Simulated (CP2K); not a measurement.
**GFN1-xTB run of PN (SMILES N#P)**

Aim: the vertical ionisation energy of PN at GFN1-xTB, from 2 runs. 

The calculation is run with CP2K 2026.2.

10 further runs of the same task are left out: 6 that didn't finish, 4 set aside as unsound or not needed.

## (1) The system as given

The species is PN (2 atoms), meant as a singlet with charge 0. As SMILES, `N#P`. Geometry: the measured bond length.

Bond lengths: N1–P2 1.491 Å.

## (2) A single-point energy at GFN1-xTB

Input file molecule.pdb:

```
HETATM    1 N    MOL A   1       0.000   0.000   0.000  1.00  0.00           N
HETATM    2 P    MOL A   1       0.000   0.000   1.491  1.00  0.00           P
END
```

Input file molecule.inp:

```
&FORCE_EVAL
  METHOD QS
  &DFT
    CHARGE 0
    MULTIPLICITY 1
    &QS
      METHOD XTB
      EPS_DEFAULT 1.0E-10
      &XTB
        GFN_TYPE TBLITE
        &TBLITE
          METHOD GFN1
        &END
        CHECK_ATOMIC_CHARGES F
      &END
    &END
    &POISSON
      PERIODIC NONE
      POISSON_SOLVER ANALYTIC
    &END
    &SCF
      SCF_GUESS ATOMIC
      EPS_SCF 1.0E-06
      MAX_SCF 150
      ADDED_MOS 2
      &DIAGONALIZATION
        ALGORITHM STANDARD
      &END
      &MIXING
        METHOD DIRECT_P_MIXING
        ALPHA 0.4
      &END
      &SMEAR ON
        METHOD FERMI_DIRAC
        ELECTRONIC_TEMPERATURE [K] 300
      &END
    &END
    &PRINT
      &MOMENTS
        PERIODIC F
        REFERENCE COM
        MAX_MOMENT 1
      &END
      &MO ON
        ENERGIES T
        OCCUPATION_NUMBERS T
        NDIGITS 6
        &EACH
          QS_SCF 0
        &END
        ADD_LAST NUMERIC
      &END
      &HIRSHFELD OFF
      &END
    &END
  &END
  &SUBSYS
    &CELL
      ABC [angstrom] 12 12 13.5
      PERIODIC NONE
    &END
    &TOPOLOGY
      COORD_FILE_NAME molecule.pdb
      COORD_FILE_FORMAT PDB
      CONN_FILE_FORMAT OFF
      &CENTER_COORDINATES
      &END
    &END
  &END
&END
&GLOBAL
  PROJECT molecule
  RUN_TYPE ENERGY
  PRINT_LEVEL MEDIUM
&END
```

Launch:

```
$ OMP_NUM_THREADS=1 cp2k.psmp molecule.inp > molecule.out
```

Log:

```text
CP2K| version string:                                       CP2K version 2026.2
[...]
 GLOBAL| Method name                                                        CP2K
[...]
 GLOBAL| Run type                                                         ENERGY
[...]
                             - Atoms:                                          2
[...]
                             - Spherical basis functions:                     13
[...]
 Number of electrons:                                                         10
[...]
  *** SCF run converged in    15 steps ***
[...]
  Fermi energy:                                                -0.37567161884626
[...]
 TB_DIPOLE| Moment [Debye]          0.00000000       0.00000000       1.65625569
 TB_DIPOLE| Derivative [a.u.]       0.00000000       0.00000000       0.00000000
[...]
 ENERGY| Total FORCE_EVAL ( QS ) energy [hartree]             -5.754296301457262
[...]
```

Wall time 1.1 s (1 thread of Intel Xeon Platinum 8488C (Sapphire Rapids), shared host); peak memory 0.19 GiB.

## (3) The doublet cation, same level

molecule.pdb is that of step 2.

Input file mol.inp:

```
&GLOBAL
   PROJECT mol
   RUN_TYPE ENERGY
   PRINT_LEVEL MEDIUM
&END GLOBAL

&FORCE_EVAL
   METHOD QUICKSTEP
   &DFT
      CHARGE 1
      MULTIPLICITY 2
      SPIN_POLARIZED T
      &QS
         METHOD XTB
         EPS_DEFAULT 1.0E-10
         &XTB
            GFN_TYPE TBLITE
            &TBLITE
               METHOD GFN1
            &END TBLITE
            CHECK_ATOMIC_CHARGES F
         &END XTB
      &END QS
      &POISSON
         PERIODIC NONE
         POISSON_SOLVER ANALYTIC
      &END POISSON
      &SCF
         SCF_GUESS ATOMIC
         EPS_SCF 1.0E-06
         MAX_SCF 150
         ADDED_MOS 2
         &DIAGONALIZATION
            ALGORITHM STANDARD
         &END DIAGONALIZATION
         &MIXING
            METHOD DIRECT_P_MIXING
            ALPHA 0.4
         &END MIXING
         &SMEAR ON
            METHOD FERMI_DIRAC
            ELECTRONIC_TEMPERATURE [K] 300
            FIXED_MAGNETIC_MOMENT 1.0
         &END SMEAR
      &END SCF
      &PRINT
         &MOMENTS
            PERIODIC F
            REFERENCE COM
            MAX_MOMENT 1
         &END MOMENTS
         &MO ON
            ENERGIES T
            OCCUPATION_NUMBERS T
            NDIGITS 6
            &EACH
               QS_SCF 0
            &END EACH
            ADD_LAST NUMERIC
         &END MO
         &HIRSHFELD OFF
         &END HIRSHFELD
      &END PRINT
   &END DFT
   &SUBSYS
      &CELL
         ABC 12 12 13.5
         PERIODIC NONE
      &END CELL
      &TOPOLOGY
         COORD_FILE_NAME molecule.pdb
         COORD_FILE_FORMAT PDB
         CONN_FILE_FORMAT OFF
         &CENTER_COORDINATES
         &END CENTER_COORDINATES
      &END TOPOLOGY
   &END SUBSYS
&END FORCE_EVAL
```

Launch:

```
$ OMP_NUM_THREADS=1 cp2k.psmp -i mol.inp > mol.out 2>&1
```

Log:

```text
CP2K| version string:                                       CP2K version 2026.2
[...]
 GLOBAL| Method name                                                        CP2K
[...]
 GLOBAL| Run type                                                         ENERGY
[...]
                             - Atoms:                                          2
[...]
                             - Spherical basis functions:                     13
[...]
 Number of electrons:                                                          5
[...]
  *** SCF run converged in    16 steps ***
[...]
  Fermi energy:                                                -0.85458987929583
[...]
 TB_DIPOLE| Moment [Debye]          0.00000000       0.00000000      -0.95776066
 TB_DIPOLE| Derivative [a.u.]       0.00000000       0.00000000       0.00000000
[...]
 ENERGY| Total FORCE_EVAL ( QS ) energy [hartree]             -5.080316051977100
[...]
```

It took 0.99 s on 1 thread of Intel Xeon Platinum 8488C (Sapphire Rapids), shared host; peak memory 0.19 GiB.

## (4) What came out

At GFN1-xTB:

| quantity | value |
| --- | --- |
| singlet PN: total energy | -5.75430 Eh |
| singlet PN: dipole moment (from atomic charges alone) | 1.66 D |
| singlet PN: HOMO energy | -12.75 eV |
| singlet PN: LUMO energy | -9.29 eV |
| singlet PN: HOMO–LUMO gap | 3.46 eV |
| doublet cation: total energy | -5.08032 Eh |
| doublet cation: HOMO energy (highest over α and β) | -24.71 eV |
| doublet cation: LUMO energy (lowest over α and β) | -23.99 eV |
| vertical ionisation energy (to the doublet cation) | 18.340 eV |

**Reading.** The vertical ionisation energy comes to 18.34 eV (1770 kJ/mol). xTB total energies overstate such differences by several eV unless an empirical shift is taken off; none is applied here. The dipole (singlet PN) comes from point charges on the atoms alone, without atomic dipoles, so it is partial.
